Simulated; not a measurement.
## 2H WSe2: cohesive energy by level of theory

No measured value is used here.

```
level (code)            value (eV/atom)  cell (Å³/atom)
----------------------  ---------------  --------------
LDA                 (withheld)           19.54
PBE                       5.11           24.04
PBEsol                    5.66           20.42
RPBE                      4.61           28.30
PBE-D3(BJ)                5.55           19.84
PBEsol-D3(BJ)       (withheld)           18.69
rVV10               (withheld)           21.37
r²SCAN                    4.95           21.76
r²SCAN-D4                 5.11           20.82
HSE06                     4.80           22.86
```

Q: What belongs in the gaps?

A: 
- LDA, value (eV/atom): 6.35
- PBEsol-D3(BJ), value (eV/atom): 6.12
- rVV10, value (eV/atom): 5.40

Free atoms are spin-polarised, in the lowest state found; at levels without +SOC their spin–orbit coupling is left out.  Density-functional levels without +SOC have no spin–orbit coupling, which shifts binding energies of heavy elements. LDA: LDA has no dispersion term either, though it tends to give short spacings of layers, chains or molecules. PBE, RPBE, rVV10, r²SCAN, HSE06: for a layered or molecular solid the relaxed cell lies over 5 % above the published volume, where the minimum can be shallow. PBE, PBEsol, RPBE, r²SCAN, HSE06: the cell comes from a level without a dispersion term, which matters for the spacing of layers, chains or molecules. HSE06: the free atom's electronic state is in doubt. Each level is taken at its own relaxed cell. Cutoffs and k meshes differ between the levels. The program's density-functional and Hartree–Fock values are scalar-relativistic unless marked +SOC, with PAW data made under PBE.
